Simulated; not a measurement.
Input file for the program: R-BLYP/def2-TZVPPD on NH3 (SMILES N) with ghost functions. Files ending in .json are basis or fitting sets from the Basis Set Exchange.

Input:
```yaml
crystal:
  periodic: [false, false, false]
  atoms:
    - {symbol: N, position_ang: [-0.14805537, -0.12973528, 0.57902812]}
    - {symbol: H, position_ang: [0.76523983, -0.07982703, 0.14215747]}
    - {symbol: H, position_ang: [-0.58445209, -0.98922504, 0.26534908]}
    - {symbol: H, position_ang: [-0.70112087, 0.64117481, 0.22264222]}
basis:
  gaussian:
    orbitals: def2-TZVPPD.json
    ghost_atoms:
      - {symbol: O, position_ang: [0.80328508, -0.91003537, 3.45982965]}
      - {symbol: C, position_ang: [0.05183671, -0.02630397, 3.44501106]}
      - {symbol: O, position_ang: [-0.69485653, 0.85999317, 3.49903108]}
hamiltonian:
  xc: {name: BLYP}
scf: {lower_state_search: off}
```

Problem. Give the final energy of this run.

Solution. -56.5636 hartree.
